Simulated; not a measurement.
# Black phosphorus under PBE: convergence with the Fermi-Dirac smearing

A convergence test of the Fermi-Dirac smearing width. The geometry was relaxed under PBE beforehand and stays fixed; 7 values are run, from 0.01 to 1.0 eV. Wanted are the values from which on the energy stays within 10 and 1 meV/atom, and the pressure within 0.5 GPa, of the narrowest run. Within the series other settings stay. Spin polarisation is left out.

Computed with an electronic-structure code (DFT PBE, plane waves with PAW, scalar-relativistic, unless a step says otherwise).

1 further run of the same task is left out (set aside as unsound or not needed).

## Step 1: The starting structure

Symmetry: Cmce, No. 64, orthorhombic system. Conventional cell: a = 3.320 Å, b = 11.230 Å, c = 4.544 Å, α = 90.00°, β = 90.00°, γ = 90.00°. P (site symmetry m) is surrounded by 3 P at 2.23 to 2.26 Å.

As a file:

```xyz
4
Lattice="1.6602 -5.6151 0.0000 1.6602 5.6151 0.0000 0.0000 0.0000 4.5442" Properties=species:S:1:pos:R:3 pbc="T T T"
P     1.6602    4.5542    4.1541
P     1.6602   -1.0609    2.6622
P     1.6602   -4.5542    0.3901
P     1.6602    1.0609    1.8820
```

## Step 2: Run at 0.01 eV

The run at 0.01 eV.

input.yaml reads:

```yaml
crystal:
  lattice:
    - [1.6601582724, -5.6150920368, 0.0]
    - [1.6601582724, 5.6150920368, 0.0]
    - [0.0, 0.0, 4.5441911093]
  atoms:
    - { symbol: P, position: [0.0944674488, 0.9055325512, 0.9141610962] }
    - { symbol: P, position: [0.5944674488, 0.4055325512, 0.5858389038] }
    - { symbol: P, position: [0.9055325512, 0.0944674488, 0.0858389038] }
    - { symbol: P, position: [0.4055325512, 0.5944674488, 0.4141610962] }
hamiltonian:
  xc: pbe
  pseudopotentials:
    kind: paw
    paw:
      P: "pseudopotentials/P.paw"
basis:
  ecutwfc: 420
  fft_grid_basis: typed
kpoints:
  mp_grid: { grid: [10, 10, 7], shift: [0, 0, 0] }
magnetization:
  spin_polarized: false
scf:
  occupations: { method: fermi_dirac, width: 0.01 }
  lower_state_search: "off"
output:
  stress: true
```

Command:

```bash
$ dft run input.yaml --threads 1 --pin off --max-ram 3584MiB --backend cpu --events-out ev --progress --plain --runs-dir out
```

Standard output, cut to the lines that bear on the results:

```text
[...]
Pseudopotentials: kind: paw
Pseudopotential: P, paw, valence charge 5, recommended cutoff 420 eV (normal), <dir>
Functional definition: PBE
[...]
Crystal: 4 atoms, lattice volume = 84.721 Å³
Basis set: ecut = 420 eV, 1681 PW (Γ)
Bands: 14, of which v1, the nominal top of the filled ones, is band 10 counted from 1 (9 counted from 0)
Symmetry: 8 space group operations
Space group: Cmce (ITA 64), of the structure as read, at distance tolerance 4.4e-5 Å
k-points: 124 of 700
[...]
SCF iter   1: F=—  HF=-3022.696987 eV  |F-HF|=—  |Δ(HF+E_count)|=         —  Δρ=2.11e-3  dr2=3.14e-3  ethr=1.77e-3  ⟨swp⟩=8.3  Hψ=13414  notcnv=0
[...]
SCF iter   6: F=-3022.696316 eV  HF=-3022.696316 eV  |F-HF|=5.85e-8  |Δ(HF+E_count)|=   6.11e-7  Δρ=6.42e-6  dr2=8.01e-8  ethr=5.00e-10  ⟨swp⟩=6.0  Hψ=7517  notcnv=0
[...]
SCF converged after 6 iterations
Free energy (F): -3022.696316 eV
[...]
E sigma→0 (E₀):  -3022.696316 eV
Entropy (-TS):   -0.000001 eV (-0.000 meV/atom)
Fermi energy:    6.416676 eV
[...]
--- Stress (GPa, compression-positive) ---
       -0.414522      -0.000000       0.000000
       -0.000000       0.192542      -0.000000
        0.000000      -0.000000       0.020704
  P = ⅓ Tr σ = -0.0671 GPa (-0.671 kbar)
```

Run time: 12 s. Hardware: 1 thread of Intel Xeon Platinum 8259CL at 2.50GHz (Skylake/Cascade Lake), shared host; peak memory 0.59 GiB.

## Step 3: Run at 0.03 eV

The run at 0.03 eV.

Changes to input.yaml since step 2:

```diff
@@ -24,3 +24,3 @@
 scf:
-  occupations: { method: fermi_dirac, width: 0.01 }
+  occupations: { method: fermi_dirac, width: 0.03 }
   lower_state_search: "off"
```

Command:

```bash
$ dft run input.yaml --threads 1 --pin off --max-ram 3584MiB --backend cpu --events-out ev --progress --plain --runs-dir out
```

Standard output, cut to the lines that bear on the results:

```text
[...]
[... 3 set-up lines as earlier in the session ...]
[...]
Crystal: 4 atoms, lattice volume = 84.721 Å³
Basis set: ecut = 420 eV, 1681 PW (Γ)
Bands: 14, of which v1, the nominal top of the filled ones, is band 10 counted from 1 (9 counted from 0)
[... 2 set-up lines as earlier in the session ...]
k-points: 124 of 700
[...]
SCF iter   1: F=—  HF=-3022.696999 eV  |F-HF|=—  |Δ(HF+E_count)|=         —  Δρ=2.11e-3  dr2=3.14e-3  ethr=1.77e-3  ⟨swp⟩=8.0  Hψ=13148  notcnv=0
[...]
SCF iter   6: F=-3022.696338 eV  HF=-3022.696338 eV  |F-HF|=5.75e-8  |Δ(HF+E_count)|=   6.14e-7  Δρ=6.39e-6  dr2=7.89e-8  ethr=5.00e-10  ⟨swp⟩=6.0  Hψ=7513  notcnv=0
[...]
SCF converged after 6 iterations
Free energy (F): -3022.696338 eV
[...]
E sigma→0 (E₀):  -3022.696302 eV
Entropy (-TS):   -0.000071 eV (-0.018 meV/atom)
Fermi energy:    6.418117 eV
[...]
--- Stress (GPa, compression-positive) ---
       -0.419018      -0.000000       0.000000
       -0.000000       0.198079      -0.000000
        0.000000      -0.000000       0.015570
  P = ⅓ Tr σ = -0.0685 GPa (-0.685 kbar)
```

It took 10 s on 1 thread of Intel Xeon Platinum 8259CL at 2.50GHz (Skylake/Cascade Lake), shared host; peak memory 0.59 GiB.

## Step 4: Run at 0.1 eV

The run at 0.1 eV.

Changes to input.yaml since step 3:

```diff
@@ -24,3 +24,3 @@
 scf:
-  occupations: { method: fermi_dirac, width: 0.03 }
+  occupations: { method: fermi_dirac, width: 0.1 }
   lower_state_search: "off"
```

Command:

```bash
$ dft run input.yaml --threads 1 --pin off --max-ram 3584MiB --backend cpu --events-out ev --progress --plain --runs-dir out
```

Standard output, cut to the lines that bear on the results:

```text
[...]
[... 3 set-up lines as earlier in the session ...]
[...]
Crystal: 4 atoms, lattice volume = 84.721 Å³
Basis set: ecut = 420 eV, 1681 PW (Γ)
Bands: 14, of which v1, the nominal top of the filled ones, is band 10 counted from 1 (9 counted from 0)
[... 2 set-up lines as earlier in the session ...]
k-points: 124 of 700
[...]
SCF iter   1: F=—  HF=-3022.697927 eV  |F-HF|=—  |Δ(HF+E_count)|=         —  Δρ=2.12e-3  dr2=3.18e-3  ethr=1.77e-3  ⟨swp⟩=7.3  Hψ=12689  notcnv=0
[...]
SCF iter   6: F=-3022.697242 eV  HF=-3022.697242 eV  |F-HF|=1.26e-9  |Δ(HF+E_count)|=   1.09e-7  Δρ=3.12e-6  dr2=1.61e-8  ethr=5.00e-10  ⟨swp⟩=5.7  Hψ=7117  notcnv=0
[...]
SCF converged after 6 iterations
Free energy (F): -3022.697242 eV
[...]
E sigma→0 (E₀):  -3022.695739 eV
Entropy (-TS):   -0.003006 eV (-0.752 meV/atom)
Fermi energy:    6.403821 eV
[...]
--- Stress (GPa, compression-positive) ---
       -0.458368      -0.000000       0.000000
       -0.000000       0.227638      -0.000000
        0.000000      -0.000000      -0.015462
  P = ⅓ Tr σ = -0.0821 GPa (-0.821 kbar)
```

Wall time 9.1 s (1 thread of Intel Xeon Platinum 8259CL at 2.50GHz (Skylake/Cascade Lake), shared host); peak memory 0.59 GiB.

## Step 5: Run at 0.2 eV

The run at 0.2 eV.

Changes to input.yaml since step 4:

```diff
@@ -24,3 +24,3 @@
 scf:
-  occupations: { method: fermi_dirac, width: 0.1 }
+  occupations: { method: fermi_dirac, width: 0.2 }
   lower_state_search: "off"
```

Command:

```bash
$ dft run input.yaml --threads 1 --pin off --max-ram 3584MiB --backend cpu --events-out ev --progress --plain --runs-dir out
```

Standard output, cut to the lines that bear on the results:

```text
band count auto-derived: 15 (N_el = 20.0; filled up to band 10; 14 by the electrons, moments and atoms)
[...]
[... 3 set-up lines as earlier in the session ...]
[...]
Crystal: 4 atoms, lattice volume = 84.721 Å³
Basis set: ecut = 420 eV, 1681 PW (Γ)
Bands: 15, of which v1, the nominal top of the filled ones, is band 10 counted from 1 (9 counted from 0)
[... 2 set-up lines as earlier in the session ...]
k-points: 124 of 700
[...]
SCF iter   1: F=—  HF=-3022.706279 eV  |F-HF|=—  |Δ(HF+E_count)|=         —  Δρ=2.15e-3  dr2=3.29e-3  ethr=1.77e-3  ⟨swp⟩=7.2  Hψ=13280  notcnv=0
[...]
SCF iter   6: F=-3022.705784 eV  HF=-3022.705784 eV  |F-HF|=2.74e-9  |Δ(HF+E_count)|=   1.47e-7  Δρ=2.96e-6  dr2=1.43e-8  ethr=5.00e-10  ⟨swp⟩=5.8  Hψ=7363  notcnv=0
[...]
SCF converged after 6 iterations
Free energy (F): -3022.705784 eV
[...]
E sigma→0 (E₀):  -3022.689048 eV
Entropy (-TS):   -0.033472 eV (-8.368 meV/atom)
Fermi energy:    6.300484 eV
[...]
--- Stress (GPa, compression-positive) ---
       -0.554828      -0.000000       0.000000
       -0.000000       0.266288      -0.000000
        0.000000      -0.000000      -0.057083
  P = ⅓ Tr σ = -0.1152 GPa (-1.152 kbar)
```

Run time: 9 s. Hardware: 1 thread of Intel Xeon Platinum 8259CL at 2.50GHz (Skylake/Cascade Lake), shared host; peak memory 0.59 GiB.

## Step 6: Run at 0.3 eV

The run at 0.3 eV.

Changes to input.yaml since step 5:

```diff
@@ -24,3 +24,3 @@
 scf:
-  occupations: { method: fermi_dirac, width: 0.2 }
+  occupations: { method: fermi_dirac, width: 0.3 }
   lower_state_search: "off"
```

Command:

```bash
$ dft run input.yaml --threads 1 --pin off --max-ram 3584MiB --backend cpu --events-out ev --progress --plain --runs-dir out
```

Standard output, cut to the lines that bear on the results:

```text
band count auto-derived: 16 (N_el = 20.0; filled up to band 10; 14 by the electrons, moments and atoms)
[...]
[... 3 set-up lines as earlier in the session ...]
[...]
Crystal: 4 atoms, lattice volume = 84.721 Å³
Basis set: ecut = 420 eV, 1681 PW (Γ)
Bands: 16, of which v1, the nominal top of the filled ones, is band 10 counted from 1 (9 counted from 0)
[... 2 set-up lines as earlier in the session ...]
k-points: 124 of 700
[...]
SCF iter   1: F=—  HF=-3022.737892 eV  |F-HF|=—  |Δ(HF+E_count)|=         —  Δρ=2.28e-3  dr2=3.72e-3  ethr=1.77e-3  ⟨swp⟩=7.1  Hψ=13797  notcnv=0
[...]
SCF iter   6: F=-3022.737451 eV  HF=-3022.737451 eV  |F-HF|=7.79e-9  |Δ(HF+E_count)|=   2.66e-7  Δρ=3.36e-6  dr2=1.36e-8  ethr=5.00e-10  ⟨swp⟩=5.9  Hψ=7809  notcnv=0
[...]
SCF converged after 6 iterations
Free energy (F): -3022.737451 eV
[...]
E sigma→0 (E₀):  -3022.662352 eV
Entropy (-TS):   -0.150198 eV (-37.549 meV/atom)
Fermi energy:    6.244169 eV
[...]
--- Stress (GPa, compression-positive) ---
       -0.623584      -0.000000       0.000000
       -0.000000       0.358160      -0.000000
        0.000000      -0.000000      -0.102557
  P = ⅓ Tr σ = -0.1227 GPa (-1.227 kbar)
```

Wall time 9.1 s (1 thread of Intel Xeon Platinum 8259CL at 2.50GHz (Skylake/Cascade Lake), shared host); peak memory 0.61 GiB.

## Step 7: Run at 0.6 eV

The run at 0.6 eV.

Changes to input.yaml since step 6:

```diff
@@ -24,3 +24,3 @@
 scf:
-  occupations: { method: fermi_dirac, width: 0.3 }
+  occupations: { method: fermi_dirac, width: 0.6 }
   lower_state_search: "off"
```

Command:

```bash
$ dft run input.yaml --threads 1 --pin off --max-ram 3584MiB --backend cpu --events-out ev --progress --plain --runs-dir out
```

Standard output, cut to the lines that bear on the results:

```text
band count auto-derived: 18 (N_el = 20.0; filled up to band 10; 14 by the electrons, moments and atoms)
[...]
[... 3 set-up lines as earlier in the session ...]
[...]
Crystal: 4 atoms, lattice volume = 84.721 Å³
Basis set: ecut = 420 eV, 1681 PW (Γ)
Bands: 18, of which v1, the nominal top of the filled ones, is band 10 counted from 1 (9 counted from 0)
[... 2 set-up lines as earlier in the session ...]
k-points: 124 of 700
[...]
SCF iter   1: F=—  HF=-3023.148428 eV  |F-HF|=—  |Δ(HF+E_count)|=         —  Δρ=4.35e-3  dr2=1.49e-2  ethr=1.77e-3  ⟨swp⟩=6.4  Hψ=14566  notcnv=0
[...]
SCF iter   7: F=-3023.145454 eV  HF=-3023.145454 eV  |F-HF|=1.67e-8  |Δ(HF+E_count)|=   1.32e-8  Δρ=3.24e-6  dr2=3.65e-8  ethr=5.00e-10  ⟨swp⟩=5.1  Hψ=7888  notcnv=0
[...]
SCF converged after 7 iterations
Free energy (F): -3023.145454 eV
[...]
E sigma→0 (E₀):  -3022.435453 eV
Entropy (-TS):   -1.420001 eV (-355.000 meV/atom)
Fermi energy:    6.176009 eV
[...]
--- Stress (GPa, compression-positive) ---
        0.183747      -0.000000       0.000000
       -0.000000       0.897139      -0.000000
        0.000000      -0.000000       0.256023
  P = ⅓ Tr σ = 0.4456 GPa (4.456 kbar)
```

It took 13 s on 1 thread of Intel Xeon Platinum 8259CL at 2.50GHz (Skylake/Cascade Lake), shared host; peak memory 0.61 GiB.

## Step 8: Run at 1.0 eV

The run at 1.0 eV.

Changes to input.yaml since step 7:

```diff
@@ -24,3 +24,3 @@
 scf:
-  occupations: { method: fermi_dirac, width: 0.6 }
+  occupations: { method: fermi_dirac, width: 1.0 }
   lower_state_search: "off"
```

Command:

```bash
$ dft run input.yaml --threads 1 --pin off --max-ram 3584MiB --backend cpu --events-out ev --progress --plain --runs-dir out
```

Standard output, cut to the lines that bear on the results:

```text
band count auto-derived: 23 (N_el = 20.0; filled up to band 10; 14 by the electrons, moments and atoms)
[...]
[... 3 set-up lines as earlier in the session ...]
[...]
Crystal: 4 atoms, lattice volume = 84.721 Å³
Basis set: ecut = 420 eV, 1681 PW (Γ)
Bands: 23, of which v1, the nominal top of the filled ones, is band 10 counted from 1 (9 counted from 0)
[... 2 set-up lines as earlier in the session ...]
k-points: 124 of 700
[...]
SCF iter   1: F=—  HF=-3024.715973 eV  |F-HF|=—  |Δ(HF+E_count)|=         —  Δρ=9.03e-3  dr2=6.46e-2  ethr=1.77e-3  ⟨swp⟩=6.0  Hψ=17286  notcnv=0
[...]
SCF iter   8: F=-3024.701507 eV  HF=-3024.701507 eV  |F-HF|=6.46e-9  |Δ(HF+E_count)|=   1.65e-8  Δρ=1.84e-6  dr2=9.38e-9  ethr=5.00e-10  ⟨swp⟩=5.0  Hψ=8733  notcnv=0
[...]
SCF converged after 8 iterations
Free energy (F): -3024.701507 eV
[...]
E sigma→0 (E₀):  -3021.986664 eV
Entropy (-TS):   -5.429685 eV (-1357.421 meV/atom)
Fermi energy:    6.095869 eV
[...]
--- Stress (GPa, compression-positive) ---
        3.561125      -0.000000       0.000000
       -0.000000       2.535565      -0.000000
        0.000000      -0.000000       2.539132
  P = ⅓ Tr σ = 2.8786 GPa (28.786 kbar)
```

Wall time 12 s (1 thread of Intel Xeon Platinum 8259CL at 2.50GHz (Skylake/Cascade Lake), shared host); peak memory 0.65 GiB.

## Step 9: The series

Energies count from the run at 0.01 eV.

```csv
smearing (eV),F (meV/atom),E(σ → 0) (meV/atom),P (GPa),SCF cycles,CPU time
0.01,0.00,0.00,-0.07,6,12 s
0.03,-0.01,0.00,-0.07,6,10 s
0.1,-0.23,0.14,-0.08,6,9.1 s
0.2,-2.37,1.82,-0.12,6,9.1 s
0.3,-10.28,8.49,-0.12,6,9.1 s
0.6,-112.28,65.22,0.45,7,14 s
1.0,-501.30,177.41,2.88,8,12 s
```

## Step 10: What came out

| quantity | value |
| --- | --- |
| E(σ → 0) stays within 10 meV/atom of 0.01 eV | up to 0.3 eV |
| E(σ → 0) stays within 1 meV/atom | up to 0.1 eV |
| pressure stays within 0.5 GPa | up to 0.3 eV |
| pressure at 0.01 eV | -0.07 GPa |

What this shows: At 1.0 eV the energy differs by +177.4 meV/atom and the pressure by +2.9 GPa. The free energy F moves by -501.3 meV/atom over the range, and the estimate for σ → 0 by +177.4. While the width stays far under the gap, it changes nothing. The cell taken over is 11 % larger than the measured one (19.03 Å³/atom, COD), which weighs on all values here.
